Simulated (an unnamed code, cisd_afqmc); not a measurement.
Species: CH$_{2}$O$_{2}$, charge 0, singlet. CH2O2 (SMILES OC=O).
B3LYP-D3(BJ)/def2-TZVP minimum from the unnamed code:
```
C
O 1 1.1967
O 1 1.3439 2 125.18
H 3 0.9719 1 107.71 2 0.00
H 1 1.0974 2 125.25 3 -180.00
```

Atomisation energy term by term, kcal/mol (programs: unnamed code, cisd_afqmc). Open shells are spin-unrestricted; no spin-orbit coupling. Correlated methods leave the cores frozen. Rows without X2C or -DK are non-relativistic. AFQMC/CISD: phaseless, guided by CISD from CCSD amplitudes; bars are statistical, one sigma. Outlying blocks are dropped, and bars are widened where a walk drifts. Over all cases where full CI ran beside it in this data, AFQMC minus full CI had a median of +0.1 mEh and passed +0.4 mEh in a tenth of the cases. CBS(X,Y): correlation extrapolated as X^-3, Hartree-Fock from the larger set (Q,5: extrapolated as (X+1)exp(-9√X)). A bracket is a step between two methods taken in the basis named. 'core' is core correlation in cc-pwCVTZ, 'X2C' scalar relativity in cc-pVTZ-DK, both at CCSD(T). Where a partner has so few electrons that a lower coupled-cluster level is exact, that level stands in.

| term | basis | kcal/mol |
|---|---|---|
| Hartree-Fock | CBS(cc-pVQZ,cc-pV5Z) | 331.64 |
| CCSD correlation | CBS(cc-pVQZ,cc-pV5Z) | 155.90 |
| (T) | CBS(cc-pVQZ,cc-pV5Z) | 12.77 |
| CCSDT(Q) - CCSD(T) | cc-pVDZ | 0.90 |
| core correlation | cc-pwCVTZ | 1.72 |
| scalar relativity | X2C, cc-pVTZ-DK | -0.60 |
| minus zero-point energy | B3LYP-D3(BJ)/def2-TZVP, harmonic | -21.11 |
| sum: D0 |  | 481.2 |

The step beyond CCSD(T) by other levels: AFQMC/CISD in cc-pVDZ 0.96 ± 0.30 kcal/mol.
